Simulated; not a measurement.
What does this script print? It uses the Python package of the program (0.2.0).

`c2hfs.py`
```python
import warnings

import dft as az
from ase import Atoms
import numpy as np

warnings.simplefilter('ignore', az.DeckWarning)

atoms = Atoms(['F', 'C', 'C', 'S', 'H'], positions=[
    (1.5795, -1.5069, 1.3765),
    (0.6483, -0.8106, 0.5875),
    (-0.1656, -0.2196, -0.1187),
    (-1.164, 0.6161, -1.0848),
    (-0.8483, 1.8473, -0.8019),
])
mol = az.Crystal.molecule_from_ase(atoms)

setup = mol.calculation().basis(gaussian='def2-SVP').functional('pbe', dispersion='d3bj')
symbols = [site.symbol for site in mol.cartesian_sites]
start = np.array([site.position_ang for site in mol.cartesian_sites], dtype=float)
data = setup.relax(force_tolerance=0.02).run(threads=1).report
end = np.array(data['positions_ang'])
minimum = az.Crystal.molecule()
for symbol, place in zip(symbols, end):
    minimum = minimum.atom(symbol, place.tolist())

setup = (
    minimum.calculation()
    .basis(gaussian='def2-SVP')
    .functional('pbe', dispersion='d3bj')
    .md('nvt_langevin', timestep=0.5, steps=30, temperature=300, initial_velocities='maxwell_boltzmann', seed=84, friction=0.02)
)
frames = []
outcome = setup.session().plan().execute(on_event=lambda e: frames.append(e['data']) if e['event'] == 'md_step' else None)
print('t (fs)   E_pot (eV)      E_kin (eV)   T (K)   d(0-1) (A)')
for f in frames[::3]:
    xyz = np.array(f['positions_ang'])
    print(f'{f["time_fs"]:6.2f} {f["lagrangian_ev"]:14.5f} {f["e_kin_ev"]:10.5f} {f["temperature_k"]:8.1f} {np.linalg.norm(xyz[0] - xyz[1]):9.4f}')
print('mean temperature', round(float(np.mean([f['temperature_k'] for f in frames])), 1), 'K')
```

```console
$ python c2hfs.py
t (fs)   E_pot (eV)      E_kin (eV)   T (K)   d(0-1) (A)
  0.00   -15622.71090    0.15511    240.0    1.2853
  1.50   -15622.70509    0.11502    178.0    1.2790
  3.00   -15622.69589    0.08492    131.4    1.2769
  4.50   -15622.68831    0.05613     86.9    1.2752
  6.00   -15622.67969    0.05051     78.2    1.2733
  7.50   -15622.67428    0.04822     74.6    1.2736
  9.00   -15622.67425    0.08023    124.1    1.2728
 10.50   -15622.66894    0.10468    162.0    1.2723
 12.00   -15622.65351    0.09985    154.5    1.2718
 13.50   -15622.64696    0.07267    112.4    1.2748
 15.00   -15622.64805    0.08378    129.6    1.2787
mean temperature 131.0 K
```

Notes:
- Total energies depend on the basis set; only differences at equal settings carry meaning.
- The trajectory is only some femtoseconds long, so its temperature is not equilibrated; where the script doesn't relax first, it starts from a rough generated geometry.
- The printed temperature counts all 3N degrees of freedom under Langevin dynamics, so the first row lies under the target.
- The whole script took 39 s on 1 thread of Arm Neoverse V2, on a shared host, peak memory 0.2 GiB.
